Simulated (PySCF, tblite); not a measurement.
# CHCl₃: deprotonation, NMR shifts, part 2 of 2

tblite 0.8.0 and PySCF 2.14.0. Atoms count from 0.

### 11 Single point (CCl₃−): wB97X-D3(BJ)/ma-def2-TZVP

Geometry: PBE0-D3(BJ)/ma-def2-SVP.

Job settings and geometry (Å):

```
{"job": {"kind": "sp", "xc": "wB97X", "basis": "ma-def2-TZVP", "d3": "d3bj", "grid": 2}, "charge": -1, "multiplicity": 1}
Cl    -0.853742     1.347531    -0.801908
C      0.015387     0.069567     0.287567
Cl    -0.839573    -1.546849    -0.192520
Cl     1.714393    -0.093095    -0.524885
```

Standard output:

```text
coarse grid: 5960 points
cycle   1  E = -1418.6993099684  dE =  6.586e-03  |g| = 5.882e-01  |ddm| = 1.693e+00
cycle   2  E = -1418.6721417961  dE =  2.717e-02  |g| = 7.757e-01  |ddm| = 9.562e-01
cycle   3  E = -1418.8065305823  dE = -1.344e-01  |g| = 5.576e-02  |ddm| = 4.822e-01
cycle   4  E = -1418.8079494888  dE = -1.419e-03  |g| = 2.946e-02  |ddm| = 1.240e-01
cycle   5  E = -1418.8084708199  dE = -5.213e-04  |g| = 1.162e-02  |ddm| = 5.767e-02
cycle   6  E = -1418.8087090477  dE = -2.382e-04  |g| = 3.925e-03  |ddm| = 6.211e-02
cycle   7  E = -1418.8087448438  dE = -3.580e-05  |g| = 1.531e-03  |ddm| = 2.618e-02
cycle   8  E = -1418.8087484123  dE = -3.568e-06  |g| = 4.732e-04  |ddm| = 8.154e-03
final grid: 46448 points
cycle   9  E = -1418.7962134515  dE = -3.225e-05  |g| = 7.567e-03  |ddm| = 2.090e-02
cycle  10  E = -1418.7962168591  dE = -3.408e-06  |g| = 3.600e-03  |ddm| = 5.930e-03
cycle  11  E = -1418.7962181624  dE = -1.303e-06  |g| = 5.501e-04  |ddm| = 2.630e-03
cycle  12  E = -1418.7962182938  dE = -1.314e-07  |g| = 2.517e-04  |ddm| = 6.885e-04
cycle  13  E = -1418.7962183690  dE = -7.519e-08  |g| = 1.357e-04  |ddm| = 8.824e-04
cycle  14  E = -1418.7962183930  dE = -2.398e-08  |g| = 3.940e-05  |ddm| = 5.998e-04
cycle  15  E = -1418.7962183962  dE = -3.275e-09  |g| = 1.106e-05  |ddm| = 2.962e-04
converged SCF energy = -1418.7962183962
```

Run time: 4.4 s. Hardware: 1 thread of Arm Neoverse V2, shared host.

### 12 Single point (CHCl3): wB97X-D3(BJ)/ma-def2-TZVP in diethylether

Geometry: PBE0-D3(BJ)/ma-def2-SVP.

Job settings and geometry (Å):

```
{"job": {"kind": "sp", "xc": "wB97X", "basis": "ma-def2-TZVP", "d3": "d3bj", "grid": 2, "solvent": "diethylether"}, "charge": 0, "multiplicity": 1}
Cl    -0.838346     1.347787    -0.713636
C      0.004099     0.020788     0.093640
Cl    -0.841308    -1.512248    -0.143030
Cl     1.685578    -0.085736    -0.438229
H      0.008655     0.235131     1.167473
```

Standard output:

```text
final grid: 51824 points
cycle   1  E = -1419.3905175881  dE = -2.123e-04  |g| = 8.604e-03  |ddm| = 6.028e-02
cycle   2  E = -1419.3905339329  dE = -1.634e-05  |g| = 6.491e-03  |ddm| = 1.736e-02
cycle   3  E = -1419.3905431395  dE = -9.207e-06  |g| = 1.522e-03  |ddm| = 4.971e-03
cycle   4  E = -1419.3905439308  dE = -7.913e-07  |g| = 5.254e-04  |ddm| = 2.855e-03
cycle   5  E = -1419.3905440506  dE = -1.198e-07  |g| = 6.145e-05  |ddm| = 1.525e-03
cycle   6  E = -1419.3905440526  dE = -1.990e-09  |g| = 1.724e-05  |ddm| = 1.519e-04
converged SCF energy = -1419.3905440526
```

Run time: 3.4 s. Hardware: 1 thread of Arm Neoverse V2, shared host.

### 13 Single point (CCl3−): wB97X-D3(BJ)/ma-def2-TZVP in diethylether

Geometry: PBE0-D3(BJ)/ma-def2-SVP.

Job settings and geometry (Å):

```
{"job": {"kind": "sp", "xc": "wB97X", "basis": "ma-def2-TZVP", "d3": "d3bj", "grid": 2, "solvent": "diethylether"}, "charge": -1, "multiplicity": 1}
Cl    -0.853742     1.347531    -0.801908
C      0.015387     0.069567     0.287567
Cl    -0.839573    -1.546849    -0.192520
Cl     1.714393    -0.093095    -0.524885
```

Standard output:

```text
final grid: 46448 points
cycle   1  E = -1418.8600518334  dE = -4.631e-04  |g| = 2.303e-02  |ddm| = 1.418e-01
cycle   2  E = -1418.8600751984  dE = -2.337e-05  |g| = 2.306e-02  |ddm| = 4.374e-02
cycle   3  E = -1418.8602141748  dE = -1.390e-04  |g| = 2.625e-03  |ddm| = 1.792e-02
cycle   4  E = -1418.8602185332  dE = -4.358e-06  |g| = 1.093e-03  |ddm| = 7.373e-03
cycle   5  E = -1418.8602202282  dE = -1.695e-06  |g| = 3.817e-04  |ddm| = 5.866e-03
cycle   6  E = -1418.8602205953  dE = -3.671e-07  |g| = 1.357e-04  |ddm| = 2.656e-03
cycle   7  E = -1418.8602206297  dE = -3.441e-08  |g| = 2.065e-05  |ddm| = 9.644e-04
cycle   8  E = -1418.8602206303  dE = -6.000e-10  |g| = 6.907e-06  |ddm| = 1.319e-04
converged SCF energy = -1418.8602206303
```

It took 3.5 s on 1 thread of Arm Neoverse V2, shared host.

### 14 Deprotonation: wB97X-D3(BJ)/ma-def2-TZVP

This step combines the energies above: geometries from PBE0-D3(BJ)/ma-def2-SVP, zero-point and thermal terms from PBE0-D3(BJ)/ma-def2-SVP.

Job settings and geometry (Å):

```
{"job": {"kind": "ac", "geom": {"xc": "PBE0", "basis": "ma-def2-SVP", "d3": "d3bj", "grid": 1}, "hess": 1, "level": {"xc": "wB97X", "basis": "ma-def2-TZVP", "d3": "d3bj", "solvents": ["diethylether"]}}, "charge": 0, "multiplicity": 1}
Cl    -0.838346     1.347787    -0.713636
C      0.004099     0.020788     0.093640
Cl    -0.841308    -1.512248    -0.143030
Cl     1.685578    -0.085736    -0.438229
H      0.008655     0.235131     1.167473
```

Output (the driver's rows laid out field by field):

```text
deprotonation site by site, wB97X-D3(BJ)/ma-def2-TZVP // PBE0-D3(BJ)/ma-def2-SVP

row 1
  formula                 CCl3
  charge                  -1
  multiplicity            1
  smiles                  Cl[C-](Cl)Cl
  kept                    yes
  pieces                  1
  point_group             C3v
  atom                    1
  element                 C
  electronic              1553.07
  enthalpy                1521.91
  free_energy             1486.97
  solution                diethylether 1326.27
  share_gas               1.0
  share_solution          diethylether 1.0
```

Run time: 1.8 min. Hardware: 1 thread of Arm Neoverse V2, shared host.

Energy needed to remove a proton (kJ/mol, gas phase, 298 K for the thermal columns):

| site | product | electronic | enthalpy | free energy |
| --- | --- | --- | --- | --- |
| C1 | Cl[C-](Cl)Cl | 1553.1 | 1521.9 | 1487.0 |

Free energies in a continuum (kJ/mol, same sign; the bare proton is left unsolvated, so these are no solution acidities or basicities): diethylether: C1 1326.3.

### 15 NMR shifts: GIAO PBE0/pcSseg-1

Job settings and geometry (Å):

```
{"job": {"kind": "nmr", "xc": "PBE0", "basis": "pcSseg-1", "pop": false}, "charge": 0, "multiplicity": 1}
Cl    -0.838346     1.347787    -0.713636
C      0.004099     0.020788     0.093640
Cl    -0.841308    -1.512248    -0.143030
Cl     1.685578    -0.085736    -0.438229
H      0.008655     0.235131     1.167473
```

Level: GIAO PBE0/pcSseg-1 NMR shielding, non-relativistic, gas phase.

Standard output:

```text
coarse grid: 6584 points
cycle   1  E = -1418.6403733988  dE =  4.611e-01  |g| = 5.022e-01  |ddm| = 2.138e+00
cycle   2  E = -1418.5054041563  dE =  1.350e-01  |g| = 9.418e-01  |ddm| = 1.103e+00
cycle   3  E = -1418.7066866478  dE = -2.013e-01  |g| = 3.321e-02  |ddm| = 6.824e-01
cycle   4  E = -1418.7069133428  dE = -2.267e-04  |g| = 1.462e-02  |ddm| = 4.907e-02
cycle   5  E = -1418.7069586735  dE = -4.533e-05  |g| = 1.136e-03  |ddm| = 1.578e-02
cycle   6  E = -1418.7069589707  dE = -2.972e-07  |g| = 3.570e-04  |ddm| = 2.229e-03
final grid: 51824 points
cycle   7  E = -1418.7279464232  dE = -2.149e-05  |g| = 5.249e-03  |ddm| = 1.228e-02
cycle   8  E = -1418.7279425663  dE =  3.857e-06  |g| = 5.802e-03  |ddm| = 7.182e-03
cycle   9  E = -1418.7279499728  dE = -7.406e-06  |g| = 1.717e-03  |ddm| = 5.313e-03
cycle  10  E = -1418.7279506069  dE = -6.340e-07  |g| = 9.064e-05  |ddm| = 1.468e-03
cycle  11  E = -1418.7279506087  dE = -1.853e-09  |g| = 1.881e-05  |ddm| = 1.186e-04
cycle  12  E = -1418.7279506088  dE = -8.845e-11  |g| = 3.695e-06  |ddm| = 2.068e-05
converged SCF energy = -1418.7279506088

GIAO shielding tensors (ppm)
atom      isotropic    diamagn.    paramagn.     s11        s22        s33       span
  0 Cl     546.244    1144.460    -598.216    188.723    484.804    965.206    776.483
  1 C       82.779     241.732    -158.953     42.524    102.873    102.939     60.414
  2 Cl     546.958    1144.461    -597.503    190.337    485.549    964.989    774.653
  3 Cl     546.556    1144.457    -597.901    189.413    485.169    965.086    775.673
  4 H       24.055      26.268      -2.213     22.206     22.216     27.745      5.539
```

Wall time 3.1 s (1 thread of Arm Neoverse V2, shared host).

No reference compound was run at this level, so shieldings alone are listed. Atoms listed in one row are averaged.

| atoms | environment | σ (ppm) |
| --- | --- | --- |
| C1 | sp3 CH bonded to 3 Cl | 82.8 |
| H4 | hydrogen on an sp3 CH bonded to 3 Cl | 24.06 |
| Cl0, Cl2, Cl3 | chlorine bonded to C | 547 |

### 16 NMR shifts (CCl3−): GIAO PBE0/pcSseg-1

Job settings and geometry (Å):

```
{"job": {"kind": "nmr", "xc": "PBE0", "basis": "pcSseg-1", "pop": false}, "charge": -1, "multiplicity": 1}
Cl    -0.853742     1.347531    -0.801908
C      0.015387     0.069567     0.287567
Cl    -0.839573    -1.546849    -0.192520
Cl     1.714393    -0.093095    -0.524885
```

Method: GIAO PBE0/pcSseg-1 NMR shielding, non-relativistic, gas phase.

Standard output:

```text
coarse grid: 5960 points
cycle   1  E = -1418.0561201416  dE =  5.830e-02  |g| = 4.808e-01  |ddm| = 2.000e+00
cycle   2  E = -1417.9301236177  dE =  1.260e-01  |g| = 8.901e-01  |ddm| = 1.233e+00
cycle   3  E = -1418.1198900499  dE = -1.898e-01  |g| = 8.361e-02  |ddm| = 7.534e-01
cycle   4  E = -1418.1214676403  dE = -1.578e-03  |g| = 3.178e-02  |ddm| = 1.377e-01
cycle   5  E = -1418.1217115156  dE = -2.439e-04  |g| = 3.516e-03  |ddm| = 2.757e-02
cycle   6  E = -1418.1217153954  dE = -3.880e-06  |g| = 9.088e-04  |ddm| = 7.076e-03
final grid: 46448 points
cycle   7  E = -1418.1425264054  dE = -1.953e-05  |g| = 5.196e-03  |ddm| = 1.286e-02
cycle   8  E = -1418.1425205026  dE =  5.903e-06  |g| = 6.248e-03  |ddm| = 1.085e-02
cycle   9  E = -1418.1425301456  dE = -9.643e-06  |g| = 1.952e-03  |ddm| = 7.272e-03
cycle  10  E = -1418.1425310373  dE = -8.916e-07  |g| = 1.688e-04  |ddm| = 1.956e-03
cycle  11  E = -1418.1425310445  dE = -7.287e-09  |g| = 2.697e-05  |ddm| = 2.233e-04
cycle  12  E = -1418.1425310450  dE = -4.629e-10  |g| = 1.060e-05  |ddm| = 1.289e-04
converged SCF energy = -1418.1425310450

GIAO shielding tensors (ppm)
atom      isotropic    diamagn.    paramagn.     s11        s22        s33       span
  0 Cl     547.117    1145.672    -598.556    224.545    460.923    955.883    731.338
  1 C      -28.033     236.343    -264.375    -57.034    -56.751     29.686     86.721
  2 Cl     547.139    1145.665    -598.527    224.827    460.939    955.650    730.823
  3 Cl     547.121    1145.675    -598.554    225.002    460.903    955.457    730.455
```

Wall time 2.6 s (1 thread of Arm Neoverse V2, shared host).

No reference compound was run at this level, so shieldings alone are listed. Atoms listed in one row are averaged.

| atoms | environment | σ (ppm) |
| --- | --- | --- |
| C1 | carbanion centre | -28.0 |
| Cl0, Cl2, Cl3 | chlorine bonded to C | 547 |

### 17 Spectra of the species

Job settings and geometry (Å):

```
{"job": {"kind": "ac", "geom": {"xc": "PBE0", "basis": "ma-def2-SVP", "d3": "d3bj", "grid": 1}, "hess": 1, "level": {"xc": "wB97X", "basis": "ma-def2-TZVP", "d3": "d3bj", "solvents": ["diethylether"]}, "spectra": true}, "charge": 0, "multiplicity": 1}
Cl    -0.838346     1.347787    -0.713636
C      0.004099     0.020788     0.093640
Cl    -0.841308    -1.512248    -0.143030
Cl     1.685578    -0.085736    -0.438229
H      0.008655     0.235131     1.167473
```

Standard output:

```text
nmr ClC(Cl)Cl +0: GIAO PBE0/pcSseg-1 NMR shielding, non-relativistic, gas phase
nmr Cl[C-](Cl)Cl -1: GIAO PBE0/pcSseg-1 NMR shielding, non-relativistic, gas phase
```

Wall time 5.8 s (1 thread of Arm Neoverse V2, shared host).

This step only lists the spectra that were run on the species above.

### 18 Results

The summary covers parts 1 to 2.

| quantity | value |
| --- | --- |
| strongest single infrared mode (GFN2-xTB) | 1120 cm⁻¹, 66 km/mol |
| zero-point energy (GFN2-xTB) | 11.3 kcal/mol |
| point group | C3v |
| rotational constants (main isotopes) | 3.28, 3.27, 1.70 GHz |
| ΔH of deprotonation, C1 (wB97X-D3(BJ)/ma-def2-TZVP) | 1521.9 kJ/mol |
| shieldings of C, H, Cl (PBE0/pcSseg-1, a mean where the table joins atoms) | C1 82.8, H4 24.1, Cl0 546.6 ppm |

What this shows: All 9 modes are real, so the xTB geometry is a minimum. Unscaled tight-binding wavenumbers are off by several per cent, some by more. Its intensities can rank the bands wrongly. The optimisation took 7 steps and gained 0.008 eV; among the close pairs (by a distance rule), C1–H4 changed most, from 1.091 to 1.095 Å (PBE0/ma-def2-SVP). The ΔH of deprotonation at C1 is 1521.9 kJ/mol at wB97X-D3(BJ)/ma-def2-TZVP; zero-point and thermal terms move it by -31.2 kJ/mol from the electronic value. At PBE0/pcSseg-1: Shielding is most anisotropic at Cl0, Cl2, Cl3 (span 776 ppm, paramagnetic term -598 ppm).
